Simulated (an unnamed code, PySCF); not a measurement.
BP86/def2-SVP against CCSD(T) for [CH3S]−. Each level is taken at its own relaxed geometries (PySCF for BP86/def2-SVP; the unnamed code for the rest; where no basis is named, def2-TZVPD; correlated levels with the program's default frozen cores; DFT functionals carry a dispersion term only where D3 is named; B3LYP without a tag has the VWN-RPA local term).

The structure compared is the lowest at CCSD(T) among those that both levels reach and that pass the checks made (modes over 15 cm⁻¹, clear bonding, no singlet with degenerate open orbitals and, where defined, T1 under 0.022 for singlets or 0.03 for open shells and <S²> within 0.1 of the pure value). Its geometry at CCSD(T):

```xyz
5

C     -0.1246    -0.0057    -0.0002
S      1.7145     0.0787     0.0033
H     -0.4997    -0.6497    -0.8091
H     -0.5140    -0.4108     0.9453
H     -0.5761     0.9876    -0.1391
```
Charge -1, spin multiplicity 1.

| quantity | BP86/def2-SVP | BLYP/6-31G* | B3LYP/6-31G* | r2SCANh | CAM-B3LYP | MP2 | CCSD(T) |
|---|---|---|---|---|---|---|---|
| mean C–H bond of the singlet (Å) | … | 1.113 | 1.104 | 1.096 | 1.095 | 1.096 | 1.100 |
| mean S–C bond of the singlet (Å) | … | 1.860 | 1.843 | 1.824 | 1.827 | 1.829 | 1.841 |
| highest mode of the singlet (cm⁻¹) | … | 2863 | 2971 | 3009 | 3024 | 3056 | 2998 |
| harmonic zero-point energy of the singlet (kcal/mol) | … | 21.89 | 22.66 | 22.65 | 22.76 | 22.92 | 22.60 |

Q: Estimate the withheld BP86/def2-SVP values from the levels shown.

A: 
- mean C–H bond of the singlet (Å), BP86/def2-SVP: 1.128
- mean S–C bond of the singlet (Å), BP86/def2-SVP: 1.824
- highest mode of the singlet (cm⁻¹), BP86/def2-SVP: 2755
- harmonic zero-point energy of the singlet (kcal/mol), BP86/def2-SVP: 21.16

BP86/def2-SVP − CCSD(T): mean C–H bond of the singlet (Å) +0.028; mean S–C bond of the singlet (Å) -0.017; highest mode of the singlet (cm⁻¹) -243; harmonic zero-point energy of the singlet (kcal/mol) -1.44.

Singlets are restricted at BP86/def2-SVP, MP2, CCSD(T). Singlets are unrestricted at BLYP/6-31G*, B3LYP/6-31G*, r2SCANh, CAM-B3LYP. CCSD(T) started from a stationary point reached with r2SCANh/def2-TZVPD; MP2 started from a stationary point reached with r2SCANh/def2-TZVPD. Only some starts were tried; other isomers or loose complexes may lie lower. Multiplicity 3 is left out (unconverged or unlike at the two levels, or too high above the lowest end found). Modes are matched by rank, not by symmetry. 

CCSD(T) is a level with limits of its own, so these are differences from it and not errors. Differences are taken before rounding.
Bonds are judged by distance (1.2 times the sum of covalent radii, 1.32 for bridging hydrogen, 1.5 where pieces are held stiffly; atoms across a flat four-ring of two O, N, S or halogen bridges, and doubly bridged s-block atoms, are not joined).
